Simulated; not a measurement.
## How the band gap of Sb2Os (Pnnm, No. 58) moves with the method

No measured value is used here.

```csv
level (code),value (eV)
LDA,0.32
PBEsol,0.33
r²SCAN,0.53
HSE06,0.85
PBE0,1.49
r²SCAN0,1.63
```

Computed values are for a static lattice. Spin–orbit coupling is included only where a level's name says +SOC; with heavier elements it mostly lowers gaps and can invert bands.  Values are at the measured cell. Cutoffs and k meshes differ between the levels. The program's density-functional and Hartree–Fock values are scalar-relativistic unless marked +SOC, with PAW data made under PBE.

The program is a first-principles code.
